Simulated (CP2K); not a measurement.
**C2HClS (SMILES S=C=CCl): AM1**

What is the energy difference between two shapes of C2HClS at AM1? 

Program for the calculation: CP2K 2026.2.

2 further runs of the same task are left out: 2 set aside as unsound or not needed.

## (1) Starting point

C2HClS has 5 atoms, charge 0, and is taken as a singlet. SMILES: `S=C=CCl`. Geometry: relaxed at GFN2-xTB.

Bond lengths: S1–C2 1.554 Å, C2–C3 1.299 Å, C3–Cl4 1.742 Å, C3–H5 1.077 Å. Angles: S1–C2–C3 179.5°, C2–C3–Cl4 122.0°, C2–C3–H5 123.4°, Cl4–C3–H5 114.6°.

## (2) Energy and gradient at AM1

Contents of molecule.pdb:

```
HETATM    1 S    MOL A   1      -1.130  -1.522   1.353  1.00  0.00           S
HETATM    2 C    MOL A   1      -0.315  -0.527   0.481  1.00  0.00           C
HETATM    3 C    MOL A   1       0.375   0.301  -0.244  1.00  0.00           C
HETATM    4 Cl   MOL A   1      -0.377   1.359  -1.406  1.00  0.00          CL
HETATM    5 H    MOL A   1       1.447   0.390  -0.185  1.00  0.00           H
END
```

Contents of qs.inp:

```
&GLOBAL
  PROJECT_NAME qs
  RUN_TYPE ENERGY_FORCE
  PRINT_LEVEL MEDIUM
&END

&FORCE_EVAL
  METHOD Quickstep
  &DFT
    ! Quickstep
    &QS
      METHOD AM1
      EPS_DEFAULT 1.0E-10
      &SE
        &COULOMB
          CUTOFF [angstrom] 50
          RC_RANGE [angstrom] 0
        &END
        &EXCHANGE
          CUTOFF [angstrom] 50
          RC_RANGE [angstrom] 0
        &END
      &END
    &END
    ! no periodic images
    &POISSON
      PERIODIC NONE
      POISSON_SOLVER ANALYTIC
    &END
    &SCF
      SCF_GUESS ATOMIC
      EPS_SCF 1.0E-07
      MAX_SCF 50
      &OT
        MINIMIZER CG
        PRECONDITIONER FULL_ALL
      &END
      &OUTER_SCF
        EPS_SCF 1.0E-07
        MAX_SCF 10
      &END
    &END
    &PRINT
      &MOMENTS
        PERIODIC F
        REFERENCE COM
        MAX_MOMENT 1
      &END
      &MO_CUBES
        NLUMO 5
        NHOMO -1
        WRITE_CUBE F
      &END
      &HIRSHFELD OFF
      &END
    &END
  &END
  ! atoms, cell and kinds
  &SUBSYS
    &CELL
      ABC 14.6 14.9 14.8
      PERIODIC NONE
    &END
    &TOPOLOGY
      COORD_FILE_NAME molecule.pdb
      COORD_FILE_FORMAT PDB
      CONN_FILE_FORMAT OFF
      &CENTER_COORDINATES
      &END
    &END
  &END
  &PRINT
    &FORCES ON
    &END
  &END
&END
```

The run is started by

```bash
OMP_NUM_THREADS=1 cp2k.psmp -i qs.inp -o qs.out
```

Standard output, shortened:

```text
CP2K| version string:                                       CP2K version 2026.2
[...]
 GLOBAL| Method name                                                        CP2K
[...]
 GLOBAL| Run type                                                   ENERGY_FORCE
[...]
                             - Atoms:                                          5
[...]
                             - Spherical basis functions:                     17
[...]
 Number of electrons:                                                         22
[...]
     1 OT CG       0.15E+00    0.0     0.52562052       -26.3033244306 -2.63E+01
[...]
     7 OT CG       0.42E+00    0.0     0.00000002       -30.7382154201 -4.55E-13
  *** SCF run converged in     7 steps ***
  Core-core repulsion energy [eV]:                           1047.94627908578173
  Core Hamiltonian energy [eV]:                             -1338.24685343858755
  Two-electron integral energy [eV]:                        -1092.25760901627427
  Electronic energy [eV]:                                   -1884.37565794672446
  Total energy [eV]:                                         -836.42937886094296
  Atomic reference energy [eV]:                               838.17547932841046
  Heat of formation [kcal/mol]:                                40.26603653960519
[...]
 SE_DIPOLE| Moment [Debye]         -0.87224414       0.06766677      -0.18602176
 SE_DIPOLE| Derivative [a.u.]       0.00000000       0.00000000       0.00000000
 *** WARNING in qs_scf_post_se.F:140 :: Printing of MO cube files not ***
 *** implemented for Semi-Empirical method.                           ***
 ENERGY| Total FORCE_EVAL ( QS ) energy [hartree]            -30.738215420066332
 FORCES| Atomic forces [hartree/bohr]
 FORCES|   Atom     x               y               z               |f|
 FORCES|      1  4.70722606E-02  5.67480322E-02 -4.95766521E-02   8.88480800E-02
 FORCES|      2 -5.82108769E-02 -6.51695188E-02  5.64764718E-02   1.04044049E-01
 FORCES|      3 -1.48647394E-02  2.09224815E-02 -2.33485992E-02   3.46967980E-02
 FORCES|      4  1.19671012E-02 -1.65220312E-02  1.83022542E-02   2.74073263E-02
 FORCES|      5  1.40362544E-02  4.02103634E-03 -1.85347469E-03   1.47180345E-02
 FORCES| Sum     1.45716772E-16 -6.52256027E-16 -1.17961196E-16
 FORCES| Total atomic force                                       6.78664973E-16
[...]
```

Wall time 0.76 s (1 thread of Arm Neoverse V1, shared host).

## (3) The distorted shape

Contents of molecule.pdb:

```
HETATM    1 S    MOL A   1      -1.114  -1.723   1.469  1.00  0.00           S
HETATM    2 C    MOL A   1      -0.244  -0.427   0.562  1.00  0.00           C
HETATM    3 C    MOL A   1       0.489   0.284  -0.410  1.00  0.00           C
HETATM    4 Cl   MOL A   1      -0.328   1.382  -1.527  1.00  0.00          CL
HETATM    5 H    MOL A   1       1.397   0.459  -0.090  1.00  0.00           H
END
```

Contents of calc.inp:

```
&GLOBAL
  PROJECT_NAME calc
  RUN_TYPE ENERGY_FORCE
  PRINT_LEVEL MEDIUM
&END GLOBAL

&FORCE_EVAL
  METHOD QUICKSTEP
  &DFT
    ! Quickstep
    &QS
      METHOD AM1
      EPS_DEFAULT 1.0E-10
      &SE
        &COULOMB
          CUTOFF [angstrom] 50
          RC_RANGE [angstrom] 0
        &END COULOMB
        &EXCHANGE
          CUTOFF [angstrom] 50
          RC_RANGE [angstrom] 0
        &END EXCHANGE
      &END SE
    &END QS
    ! no periodic images
    &POISSON
      PERIODIC NONE
      POISSON_SOLVER ANALYTIC
    &END POISSON
    ! self-consistent field
    &SCF
      SCF_GUESS ATOMIC
      EPS_SCF 1.0E-07
      MAX_SCF 50
      &OT
        MINIMIZER CG
        PRECONDITIONER FULL_ALL
      &END OT
      &OUTER_SCF
        EPS_SCF 1.0E-07
        MAX_SCF 10
      &END OUTER_SCF
    &END SCF
    ! extra output
    &PRINT
      &MOMENTS
        PERIODIC F
        REFERENCE COM
        MAX_MOMENT 1
      &END MOMENTS
      &MO_CUBES
        NLUMO 5
        NHOMO -1
        WRITE_CUBE F
      &END MO_CUBES
      &HIRSHFELD OFF
      &END HIRSHFELD
    &END PRINT
  &END DFT
  ! structure
  &SUBSYS
    &CELL
      ABC 14.5 15.1 15
      PERIODIC NONE
    &END CELL
    &TOPOLOGY
      COORD_FILE_NAME molecule.pdb
      COORD_FILE_FORMAT PDB
      CONN_FILE_FORMAT OFF
      &CENTER_COORDINATES
      &END CENTER_COORDINATES
    &END TOPOLOGY
  &END SUBSYS
  ! extra output
  &PRINT
    &FORCES ON
    &END FORCES
  &END PRINT
&END FORCE_EVAL
```

The run is started by

```bash
OMP_NUM_THREADS=1 cp2k.psmp -i calc.inp > calc.out 2>&1
```

Standard output, shortened:

```text
CP2K| version string:                                       CP2K version 2026.2
[...]
 GLOBAL| Method name                                                        CP2K
[...]
 GLOBAL| Run type                                                   ENERGY_FORCE
[...]
                             - Atoms:                                          5
[...]
                             - Spherical basis functions:                     17
[...]
 Number of electrons:                                                         22
[...]
     1 OT CG       0.15E+00    0.0     0.51229525       -26.4278747190 -2.64E+01
[...]
     5 OT CG       0.46E+00    0.0     0.00000008       -30.6352338191 -1.59E-12
  *** SCF run converged in     5 steps ***
  Core-core repulsion energy [eV]:                            996.45145730861805
  Core Hamiltonian energy [eV]:                             -1334.58532682821397
  Two-electron integral energy [eV]:                         -990.98647493644069
  Electronic energy [eV]:                                   -1830.07856429643448
  Total energy [eV]:                                         -833.62710698781632
  Atomic reference energy [eV]:                               838.17547932841046
  Heat of formation [kcal/mol]:                               104.88796622781111
[...]
 SE_DIPOLE| Moment [Debye]         -1.27859329      -1.08716095       0.31296772
 SE_DIPOLE| Derivative [a.u.]       0.00000000       0.00000000       0.00000000
 *** WARNING in qs_scf_post_se.F:140 :: Printing of MO cube files not ***
 *** implemented for Semi-Empirical method.                           ***
 ENERGY| Total FORCE_EVAL ( QS ) energy [hartree]            -30.635233819134523
 FORCES| Atomic forces [hartree/bohr]
 FORCES|   Atom     x               y               z               |f|
 FORCES|      1  8.36771545E-02  1.25057794E-01 -8.44738023E-02   1.72560544E-01
 FORCES|      2 -3.85451817E-02 -7.60309906E-02 -5.58074464E-03   8.54259169E-02
 FORCES|      3 -1.71140537E-01 -3.85568800E-02  5.21810846E-02   1.83026179E-01
 FORCES|      4  2.27069775E-02 -3.28807726E-02  2.69188325E-02   4.81806556E-02
 FORCES|      5  1.03301587E-01  2.24108490E-02  1.09546300E-02   1.06270730E-01
 FORCES| Sum     4.16333634E-16 -1.80411242E-16  6.10622664E-16
 FORCES| Total atomic force                                       7.60750911E-16
[...]
```

Wall time 0.76 s (1 thread of Arm Neoverse V1, shared host).

## (4) Results

At AM1:

| quantity | value |
| --- | --- |
| first shape: total energy | -30.73822 Eh |
| first shape: dipole moment | 0.89 D |
| first shape: heat of formation at this unrelaxed shape | 40.3 kcal/mol |
| first shape: largest force on an atom | 5.350 eV/Å |
| distorted shape: total energy | -30.63523 Eh |
| distorted shape: dipole moment | 1.71 D |
| distorted shape: heat of formation at this unrelaxed shape | 104.9 kcal/mol |
| distorted shape: largest force on an atom | 9.412 eV/Å |
| energy change with the atoms displaced | 2.802 eV |

With the atoms displaced the energy rises by 2.80 eV (270 kJ/mol). The first shape isn't relaxed at this level, so the change isn't measured from a minimum. The largest force (first shape) is 5.35 eV/Å: the shape isn't a stationary point for this species at this level.
